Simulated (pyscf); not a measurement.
HO–B(OH)–OH → H₂O + O=B–OH, an elimination (singlet surface; B–O, H–O broken, H–O formed). Single points on ωB97X-D3(BJ)/def2-SVP structures (PySCF, gas phase). MP2 and CC: frozen core, UHF for open shells. ΔMP2 is the change of the MP2 total energy from the triple- to the quadruple-zeta basis. Energies in kcal/mol from the reactant's lowest minimum found.

Small-basis levels: PySCF, no dispersion term, spherical d functions. 

Task: Quick B3LYP/6-31G* single points give ΔE‡ = 55.7 kcal/mol and ΔE = +55.8 kcal/mol. What does CCSD(T)/def2-TZVPP + ΔMP2(QZVPP) give, and how far is the quick result from it?

Result: CCSD(T)/def2-TZVPP + ΔMP2(QZVPP) gives ΔE‡ = 58.1 kcal/mol and ΔE = +54.0 kcal/mol. B3LYP/6-31G* lies 2.5 kcal/mol under it in the barrier and 1.8 kcal/mol over it in the reaction energy, so on this step it holds to within 3.0 kcal/mol. At B3LYP/6-31G* the saddle geometry lies marginally under the separated products. That alone doesn't mean that the barrier is gone, since the step itself ends in a bound adduct. CCSD(T)/def2-TZVPP + ΔMP2(QZVPP) has limits of its own. On the product side the descent ends in an adduct with a B–O contact, 6.5 kcal/mol under the separated species and 8.1 kcal/mol under the saddle at ωB97X-D3(BJ)/def2-TZVP. What is counted as broken (B–O) persists as a longer contact in the product adduct; parting that adduct is a step of its own. This is the saddle that the search found; another between the same sides may lie lower. The CCSD(T) − MP2 part came from the unnamed code, without density fitting, on the same reference.
